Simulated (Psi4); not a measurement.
**C2H2N2 (SMILES [H]/N=C/C#N) at HF/6-311G(d,p) (sweep point 6)**

Aim: the vertical ionisation energy of C2H2N2 at HF/6-311G** (sweep point 6), from 2 runs. 

The results are computed with Psi4 1.11.

## (1) The system as given

C2H2N2: 6 atoms, total charge 0, spin state singlet. As SMILES, `[H]/N=C/C#N`. The shape is that of a GFN2-xTB optimisation.

Bond lengths: N1–C2 1.145 Å, C2–C3 1.425 Å, C3–N4 1.256 Å, C3–H5 1.101 Å, N4–H6 1.017 Å. Angles: N1–C2–C3 177.4°, C2–C3–N4 120.5°, C2–C3–H5 112.8°, N4–C3–H5 126.8°, C3–N4–H6 115.9°.

## (2) The energy at HF/6-311G(d,p) (sweep point 6)

input.inp

```
memory 1600 MB

molecule mol {
  0 1
  N      1.30101975    -3.68082744     2.17732354
  C      0.76460209    -1.85828108     1.14368115
  C      0.21384141     0.44996269    -0.12986198
  N     -1.93007178     0.81938525    -1.07674705
  H      1.82991629     1.75893818    -0.15801890
  H     -2.17930776     2.51082241    -1.95635787
  units au
  symmetry c1
}

set globals {
  basis 6-311G**
  puream true
  scf_type pk
}

energy("scf")
print_variables()
```

Command:

```bash
psi4 -n 1 input.inp input.out
```

input.out:

```text
[...]
  Running in c1 symmetry.
[...]
  Nuclear repulsion =   90.977759880673560
[...]
  Multiplicity = 1
[...]
  Nalpha       = 14
  Nbeta        = 14
[...]
    Number of basis functions: 84
[...]
   @RHF iter   1:  -185.70501521249844   -1.00724e+00   5.24708e-03 DIIS/ADIIS
[...]
   @RHF iter  10:  -185.80177615073427   -4.45615e-08   6.66843e-07 DIIS
[...]
    Orbital Energies [Eh]
    ---------------------
    Doubly Occupied:
       1A    -15.606102     2A    -15.591041     3A    -11.345785
       4A    -11.285211     5A     -1.276335     6A     -1.235021
       7A     -0.957468     8A     -0.747679     9A     -0.713623
      10A     -0.579483    11A     -0.552788    12A     -0.492955
      13A     -0.474434    14A     -0.451840
[...]
  @RHF Final Energy:  -185.80177615073427
   => Energetics <=
    Nuclear Repulsion Energy =             90.9777598806735597
    One-Electron Energy =                -430.9395171365957822
    Two-Electron Energy =                 154.1599811051879669
    Total Energy =                       -185.8017761507342698
[...]
 Multipole Moments:
 ------------------------------------------------------------------------------------
     Multipole            Electronic (a.u.)      Nuclear  (a.u.)        Total (a.u.)
 ------------------------------------------------------------------------------------
 L = 1.  Multiply by 2.5417464519 to convert [e a0] to [Debye]
 Dipole X            :          0.4718444           -0.2196096            0.2522348
 Dipole Y            :         -1.4554099            3.0868434            1.6314336
 Dipole Z            :          0.8499485           -1.5165124           -0.6665639
 Magnitude           :                                                    1.7803105
[...]
```

Wall time 1.3 s (1 thread of AMD EPYC 9R45 (Zen 5), shared host); peak memory 0.28 GiB.

## (3) The doublet cation at the same level

calc.in

```
memory 1.6 GB

molecule geom {
  1 2
  N      1.30101975    -3.68082744     2.17732354
  C      0.76460209    -1.85828108     1.14368115
  C      0.21384141     0.44996269    -0.12986198
  N     -1.93007178     0.81938525    -1.07674705
  H      1.82991629     1.75893818    -0.15801890
  H     -2.17930776     2.51082241    -1.95635787
  units bohr
  symmetry c1
}

set {
  reference uhf
  puream    true
  scf_type  pk
  maxiter   150
}

e_tot = energy('hf/6-311G**')
print_variables()
```

Command:

```bash
psi4 -i calc.in -o calc.out -n 1
```

calc.out:

```text
[...]
  Running in c1 symmetry.
[...]
  Nuclear repulsion =   90.977759880673560
[...]
  Multiplicity = 2
[...]
  Nalpha       = 14
  Nbeta        = 13
[...]
    Number of basis functions: 84
[...]
   @UHF iter   1:  -185.26929651872064   -5.71519e-01   5.36753e-03 ADIIS/DIIS
[...]
   @UHF iter  21:  -185.43523664519157   -5.72247e-08   5.48677e-07 DIIS
[...]
   @S^2 Observed:                1.132851852E+00
[...]
    Orbital Energies [Eh]
    ---------------------
    Alpha Occupied:
       1A    -16.021495     2A    -15.815680     3A    -11.642748
       4A    -11.516300     5A     -1.655408     6A     -1.451857
       7A     -1.252947     8A     -1.088293     9A     -1.063668
      10A     -0.917441    11A     -0.898732    12A     -0.773162
      13A     -0.708636    14A     -0.706809
    Alpha Virtual:
      15A     -0.188791    16A     -0.095790    17A     -0.026771
      18A     -0.011121    19A      0.079214    20A      0.095931
      21A      0.157175    22A      0.184595    23A      0.277985
      24A      0.309022    25A      0.366433    26A      0.397934
[...]
  @UHF Final Energy:  -185.43523664519157
   => Energetics <=
    Nuclear Repulsion Energy =             90.9777598806735597
    One-Electron Energy =                -423.0070557588484235
    Two-Electron Energy =                 146.5940592329833123
    Total Energy =                       -185.4352366451915657
  UHF NO Occupations:
  HONO-2 :   12  A 1.9697927
  HONO-1 :   13  A 1.8606377
[...]
 Multipole Moments:
 ------------------------------------------------------------------------------------
     Multipole            Electronic (a.u.)      Nuclear  (a.u.)        Total (a.u.)
 ------------------------------------------------------------------------------------
 L = 1.  Multiply by 2.5417464519 to convert [e a0] to [Debye]
 Dipole X            :         -0.4813629           -0.2196096           -0.7009726
 Dipole Y            :         -0.5106499            3.0868434            2.5761936
 Dipole Z            :          0.0664461           -1.5165124           -1.4500663
 Magnitude           :                                                    3.0382278
[...]
```

It took 1.6 s on 1 thread of AMD EPYC 9R45 (Zen 5), shared host; peak memory 0.28 GiB.

## (4) Results

Level: HF/6-311G** (sweep point 6).

| quantity | value |
| --- | --- |
| singlet C2H2N2: total energy | -185.80178 Eh |
| singlet C2H2N2: dipole moment | 4.53 D |
| singlet C2H2N2: HOMO energy | -12.30 eV |
| singlet C2H2N2: LUMO energy | 2.05 eV |
| singlet C2H2N2: HOMO–LUMO gap | 14.35 eV |
| doublet cation: total energy | -185.43524 Eh |
| doublet cation: HOMO energy (highest over α and β) | -19.23 eV |
| doublet cation: LUMO energy (lowest over α and β) | -7.55 eV |
| doublet cation: ⟨S²⟩ | 1.133 |
| vertical ionisation energy (to the doublet cation) | 9.974 eV |

What this shows: The vertical ionisation energy comes to 9.97 eV (230 kcal/mol). −ε(HOMO) before ionisation, 12.30 eV, is 2.32 eV above this ionisation energy. ⟨S²⟩ (doublet cation) is 1.13 where a pure doublet has 0.75: the reference is spin-contaminated.
